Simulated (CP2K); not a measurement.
# A workflow on C3H5Cl (SMILES C/C=C/Cl), part 2 of 2

CP2K 2026.2. The steps go on from the part before.

## (4) The triplet: energy and gradient at UCAM-B3LYP/6-31G(d) (spherical functions) (run 6)

The input, run.inp:

```
&GLOBAL
  PROJECT run
  RUN_TYPE ENERGY_FORCE
  PRINT_LEVEL MEDIUM
&END GLOBAL

&FORCE_EVAL
  METHOD QUICKSTEP
  &DFT
    BASIS_SET_FILE_NAME ./6_31gs.basis
    POTENTIAL_FILE_NAME POTENTIAL
    MULTIPLICITY 3
    UNRESTRICTED_KOHN_SHAM T
    &QS
      METHOD GAPW
      EPS_DEFAULT 1.0E-10
    &END QS
    &MGRID
      CUTOFF 400
      REL_CUTOFF 50
      NGRIDS 4
    &END MGRID
    &POISSON
      PERIODIC NONE
      POISSON_SOLVER WAVELET
    &END POISSON
    &SCF
      SCF_GUESS ATOMIC
      EPS_SCF 1.0E-06
      MAX_SCF 40
      &OT
        MINIMIZER CG
        PRECONDITIONER FULL_SINGLE_INVERSE
      &END OT
      &OUTER_SCF
        EPS_SCF 1.0E-06
        MAX_SCF 8
      &END OUTER_SCF
    &END SCF
    &XC
      &XC_FUNCTIONAL
        &HYB_GGA_XC_CAM_B3LYP
        &END HYB_GGA_XC_CAM_B3LYP
      &END XC_FUNCTIONAL
      &HF
        FRACTION 1.0
        &SCREENING
          EPS_SCHWARZ 1.0E-09
        &END SCREENING
        &INTERACTION_POTENTIAL
          POTENTIAL_TYPE MIX_CL
          SCALE_COULOMB 0.19
          SCALE_LONGRANGE 0.46
          OMEGA 0.33
        &END INTERACTION_POTENTIAL
        &MEMORY
          MAX_MEMORY 1750
        &END MEMORY
      &END HF
    &END XC
    ! extra output
    &PRINT
      &MOMENTS
        PERIODIC F
        REFERENCE COM
        MAX_MOMENT 1
      &END MOMENTS
      &MO_CUBES
        NLUMO 3
        NHOMO -1
        WRITE_CUBE F
      &END MO_CUBES
      &HIRSHFELD OFF
      &END HIRSHFELD
    &END PRINT
  &END DFT
  &SUBSYS
    &CELL
      ABC 11.3 11.3 11.3
      PERIODIC NONE
    &END CELL
    &COORD
      C      0.140610     1.087510    -0.492640
      C     -0.092750    -0.383220    -0.333480
      C     -0.092240    -0.986100     0.842390
      Cl    -0.364710    -2.677820     1.024010
      H      0.093240     1.369940    -1.539730
      H     -0.608490     1.656790     0.054850
      H      1.117970     1.365390    -0.102060
      H     -0.266920    -0.957740    -1.231140
      H      0.073290    -0.474740     1.777790
    &END COORD
    &TOPOLOGY
      &CENTER_COORDINATES
      &END CENTER_COORDINATES
    &END TOPOLOGY
    &KIND C
      BASIS_SET 6-31Gs
      POTENTIAL ALL
    &END KIND
    &KIND Cl
      BASIS_SET 6-31Gs
      POTENTIAL ALL
    &END KIND
    &KIND H
      BASIS_SET 6-31Gs
      POTENTIAL ALL
    &END KIND
  &END SUBSYS
  ! extra output
  &PRINT
    &FORCES ON
    &END FORCES
  &END PRINT
&END FORCE_EVAL
```

On the command line:

```console
$ OMP_NUM_THREADS=2 cp2k.psmp -i run.inp > run.out 2>&1
```

The log of the run, shortened:

```text
CP2K| version string:                                       CP2K version 2026.2
[...]
 GLOBAL| Method name                                                        CP2K
[...]
 GLOBAL| Run type                                                   ENERGY_FORCE
[...]
 DFT| Spin unrestricted (spin-polarized) Kohn-Sham calculation               UKS
 DFT| Multiplicity                                                             3
[...]
 DFT| Charge                                                                   0
[...]
 FUNCTIONAL| HYB_GGA_XC_CAM_B3LYP:
[...]
 QS| Method:                                                                GAPW
[...]
 QS| Density cutoff [a.u.]:                                                200.0
[...]
 QS| Relative density cutoff [a.u.]:                                        25.0
[...]
                             - Atoms:                                          9
[...]
                             - Spherical basis functions:                     70
[...]
 Number of electrons:                                                         21
[...]
     1 OT CG       0.80E-01    5.2     0.54935335      -547.7486342990 -5.48E+02
[...]
    21 OT CG       0.61E-02    3.4     0.00000076      -577.2656502876 -8.41E-12
  *** SCF run converged in    21 steps ***
[...]
  Overlap energy of the core charge distribution:               0.00001126855380
  Self energy of the core charge distribution:               -293.23303604820990
  Core Hamiltonian energy:                                   -284.67045344153325
  Hartree energy:                                              84.36551583282026
  Exchange-correlation energy:                                 -7.16497716093319
  Hartree-Fock Exchange energy:                               -11.70400865998324
[...]
  Dipole moment [Debye]
    X=  0.2005337E+00 Y=  0.1324548E+01 Z= -0.2488953E+00  Total=      1.3625675
[...]
 HOMO - LUMO gap [eV] :    7.770683
 ENERGY| Total FORCE_EVAL ( QS ) energy [hartree]           -577.265650287654807
 FORCES| Atomic forces [hartree/bohr]
[...]
```

Run time: 28 min. Hardware: 2 threads of Intel Xeon 6975P-C (Granite Rapids), shared host; peak memory 1.5 GiB.

## (5) Energy and gradient at CAM-B3LYP/6-31G(d) (spherical functions) (run 7)

The input, molecule.inp:

```
&GLOBAL
   PROJECT molecule
   RUN_TYPE ENERGY_FORCE
   PRINT_LEVEL MEDIUM
&END GLOBAL

&FORCE_EVAL
   METHOD QS
   &DFT
      BASIS_SET_FILE_NAME ./6_31gs.basis
      POTENTIAL_FILE_NAME POTENTIAL
      &QS
         METHOD GAPW
         EPS_DEFAULT 1.0E-10
      &END QS
      ! real-space grids
      &MGRID
         CUTOFF 550
         REL_CUTOFF 50
         NGRIDS 4
      &END MGRID
      ! cluster boundary conditions
      &POISSON
         PERIODIC NONE
         POISSON_SOLVER WAVELET
      &END POISSON
      &SCF
         SCF_GUESS ATOMIC
         EPS_SCF 1.0E-06
         MAX_SCF 100
         ADDED_MOS 10
         &DIAGONALIZATION
            ALGORITHM STANDARD
         &END DIAGONALIZATION
         &MIXING
            METHOD DIRECT_P_MIXING
            ALPHA 0.4
         &END MIXING
      &END SCF
      ! exchange and correlation
      &XC
         &XC_FUNCTIONAL
            &HYB_GGA_XC_CAM_B3LYP
            &END HYB_GGA_XC_CAM_B3LYP
         &END XC_FUNCTIONAL
         &HF
            FRACTION 1.0
            &SCREENING
               EPS_SCHWARZ 1.0E-09
            &END SCREENING
            &INTERACTION_POTENTIAL
               POTENTIAL_TYPE MIX_CL
               SCALE_COULOMB 0.19
               SCALE_LONGRANGE 0.46
               OMEGA 0.33
            &END INTERACTION_POTENTIAL
            &MEMORY
               MAX_MEMORY 1750
            &END MEMORY
         &END HF
      &END XC
      ! extra output
      &PRINT
         &MOMENTS
            PERIODIC F
            REFERENCE COM
            MAX_MOMENT 1
         &END MOMENTS
         &MO ON
            ENERGIES T
            OCCUPATION_NUMBERS T
            NDIGITS 6
            &EACH
               QS_SCF 0
            &END EACH
            ADD_LAST NUMERIC
         &END MO
         &HIRSHFELD OFF
         &END HIRSHFELD
      &END PRINT
   &END DFT
   ! structure
   &SUBSYS
      ! vacuum box
      &CELL
         ABC 11.3 11.3 11.3
         PERIODIC NONE
      &END CELL
      &COORD
         C      0.140610     1.087510    -0.492640
         C     -0.092750    -0.383220    -0.333480
         C     -0.092240    -0.986100     0.842390
         Cl    -0.364710    -2.677820     1.024010
         H      0.093240     1.369940    -1.539730
         H     -0.608490     1.656790     0.054850
         H      1.117970     1.365390    -0.102060
         H     -0.266920    -0.957740    -1.231140
         H      0.073290    -0.474740     1.777790
      &END COORD
      &TOPOLOGY
         &CENTER_COORDINATES
         &END CENTER_COORDINATES
      &END TOPOLOGY
      &KIND C
         BASIS_SET 6-31Gs
         POTENTIAL ALL
      &END KIND
      &KIND Cl
         BASIS_SET 6-31Gs
         POTENTIAL ALL
      &END KIND
      &KIND H
         BASIS_SET 6-31Gs
         POTENTIAL ALL
      &END KIND
   &END SUBSYS
   ! extra output
   &PRINT
      &FORCES ON
      &END FORCES
   &END PRINT
&END FORCE_EVAL
```

On the command line:

```console
$ OMP_NUM_THREADS=2 cp2k.psmp -i molecule.inp > molecule.out 2>&1
```

The log of the run, shortened:

```text
CP2K| version string:                                       CP2K version 2026.2
[...]
 GLOBAL| Method name                                                        CP2K
[...]
 GLOBAL| Run type                                                   ENERGY_FORCE
[...]
 DFT| Spin restricted Kohn-Sham (RKS) calculation                            RKS
 DFT| Multiplicity                                                             1
[...]
 DFT| Charge                                                                   0
[...]
 FUNCTIONAL| HYB_GGA_XC_CAM_B3LYP:
[...]
 QS| Method:                                                                GAPW
[...]
 QS| Density cutoff [a.u.]:                                                275.0
[...]
 QS| Relative density cutoff [a.u.]:                                        25.0
[...]
                             - Atoms:                                          9
[...]
                             - Spherical basis functions:                     70
[...]
 Number of electrons:                                                         40
[...]
     1 P_Mix/Diag. 0.40E+00    5.6     0.48855310      -578.2767160384 -5.78E+02
[...]
    14 DIIS/Diag.  0.15E-05    3.6     0.00000082      -577.4161640427 -7.50E-12
  *** SCF run converged in    14 steps ***
[...]
  Overlap energy of the core charge distribution:               0.00001126855380
  Self energy of the core charge distribution:               -293.23303604820990
  Core Hamiltonian energy:                                   -284.93131892798039
  Hartree energy:                                              84.46707845634570
  Exchange-correlation energy:                                 -7.13901968498548
  Hartree-Fock Exchange energy:                               -11.68661594491124
[...]
  Dipole moment [Debye]
    X=  0.2893623E+00 Y=  0.1973019E+01 Z= -0.5003715E+00  Total=      2.0559440
 ENERGY| Total FORCE_EVAL ( QS ) energy [hartree]           -577.416164042673131
 FORCES| Atomic forces [hartree/bohr]
 FORCES|   Atom     x               y               z               |f|
 FORCES|      1  3.55861689E-05 -1.55159583E-03  2.53513875E-03   2.97248120E-03
[...]
```

It took 62 s on 2 threads of Intel Xeon 6975P-C (Granite Rapids), shared host; peak memory 1.8 GiB.

## (6) The series

| run | level | cutoff | iteration cap | partner | energy (Eh) | dipole moment (D) | HOMO energy (eV) | LUMO energy (eV) | wall time |
| --- | --- | --- | --- | --- | --- | --- | --- | --- | --- |
| 1 | CAM-B3LYP/6-31G* (spherical functions) | 200 | 100 | base | -577.416153 | 2.06 | -8.19 | 1.57 | 18 s |
| 2 | UCAM-B3LYP/6-31G* (spherical functions) | 200 | 40 | triplet | -577.265640 | 1.36 | -4.31 | -2.50 | 7.5 min |
| 3 | CAM-B3LYP/6-31G* (spherical functions) | 280 | 100 | base | -577.416176 | 2.06 | -8.20 | 1.57 | 24 s |
| 4 | UCAM-B3LYP/6-31G* (spherical functions) | 280 | 40 | triplet | -577.265661 | 1.36 | -4.31 | -2.50 | 13 min |
| 5 | CAM-B3LYP/6-31G* (spherical functions) | 400 | 100 | base | -577.416165 | 2.06 | -8.20 | 1.57 | 42 s |
| 6 | UCAM-B3LYP/6-31G* (spherical functions) | 400 | 40 | triplet | -577.265650 | 1.36 | -4.31 | -2.50 | 28 min |
| 7 | CAM-B3LYP/6-31G* (spherical functions) | 550 | 100 | base | -577.416164 | 2.06 | -8.20 | 1.57 | 62 s |

Convergence of the total energy of singlet C3H5Cl with the cutoff, against the last point:

| cutoff | from the last (mEh) | wall time |
| --- | --- | --- |
| 200 Ry | +0.011 | 18 s |
| 280 Ry | -0.012 | 24 s |
| 400 Ry | -0.001 | 42 s |
| 550 Ry | +0.000 | 62 s |

Convergence of the dipole moment of singlet C3H5Cl with the cutoff, against the last point:

| cutoff | from the last (D) | wall time |
| --- | --- | --- |
| 200 Ry | +0.0000 | 18 s |
| 280 Ry | +0.0000 | 24 s |
| 400 Ry | +0.0000 | 42 s |
| 550 Ry | +0.0000 | 62 s |

## (7) Summary of results

This closing draws on all 2 parts.

```
                                                            quantity          value
                               run 7, CAM-B3LYP/6-31G*: total energy  -577.41616 Eh
                              run 7, CAM-B3LYP/6-31G*: dipole moment         2.06 D
                                run 7, CAM-B3LYP/6-31G*: HOMO energy       -8.20 eV
                                run 7, CAM-B3LYP/6-31G*: LUMO energy        1.57 eV
                              run 7, CAM-B3LYP/6-31G*: HOMO–LUMO gap        9.77 eV
                   run 7, CAM-B3LYP/6-31G*: largest force on an atom     0.504 eV/Å
vertical energy of the triplet above the singlet (run 1, cutoff 200)       4.096 eV
vertical energy of the triplet above the singlet (run 3, cutoff 280)       4.096 eV
vertical energy of the triplet above the singlet (run 5, cutoff 400)       4.096 eV
```

For the total energy of singlet C3H5Cl to stay within 0.01 mEh of the last point, 400 Ry is the first point of the series from which all later ones do (42 s against 62 s). All runs together took 51 min, the longest 28 min.
